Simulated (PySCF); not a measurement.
An unknown gives this computed stick spectrum. Level of theory: TDDFT PBE0/def2-SVPD, vertical, gas phase, core orbitals frozen in the response in PySCF 2.14.0, density-fitted response routines. Geometries: GFN2-xTB, one conformer each.

```csv
state,ν̃ (cm⁻¹),f,"main configurations (H = HOMO, L = LUMO)"
S1,59480,0.0028,H→L (96%)
S2,60080,0.0022,H-1→L (97%)
S3,69120,0.018,H→L+1 (96%)
S4,69910,0.036,H-1→L+1 (96%)
S5,73090,0.0072,"H-2→L (82%), H-1→L+2 (9%)"
S6,73720,0.0062,H→L+2 (90%)
```

Triplets computed (Tamm–Dancoff): 6.61, 6.71 eV.

**Question.** Which structure fits?
A. `FC1(F)C=CC1`
B. `CC(F)(F)C#C`
C. `FC(F)CCl`
D. `Cl/C=C1C=C/1Cl`

**Answer.** C. Its S1, at 7.37 eV, is the highest among the candidates; the nearest of the others has S1 at 6.93 eV. S1 is HOMO→LUMO (96%). Löwdin shares by element: HOMO chlorine 79%, carbon 13% or more, hydrogen 4% or more; LUMO chlorine 50%, carbon 31%, fluorine 6% or more. At the same level the other candidates give, for their lowest levels:
- `C#CC(C)(F)F`: 6.52 eV (f 0.000); 6.89 eV (f 0.001); 6.99 eV (f 0.000); 8.35 eV (f 0.065); 8.44 eV (f 0.050); T1 5.26 eV; HOMO -8.82, LUMO -0.06 eV
- `FC1(F)C=CC1`: 6.93 eV (f 0.000); 7.14 eV (f 0.165); 7.93 eV (f 0.000); 7.95 eV (f 0.011); 8.42 eV (f 0.000); T1 4.29 eV; HOMO -8.28, LUMO -0.63 eV
- `Cl/C=C1C=C/1Cl`: 4.09 eV (f 0.020); 5.04 eV (f 0.000); 5.92 eV (f 0.000); 6.01 eV (f 0.000); 6.27 eV (f 0.000); T1 3.11 eV; HOMO -6.30, LUMO -1.14 eV

The values belong to the conformer `[F:1][CH:2]([F:3])[CH2:4][Cl:5]`: F1–C2–C4–Cl5 78°.

Time and hardware: 4 timed runs behind this (TDDFT PBE0/def2-SVPD; inputs of 8 to 10 atoms) took 9.3 to 54 s of wall time each, on one thread of various Arm Neoverse and Intel Xeon processors. The hosts were shared, so the times are rough.
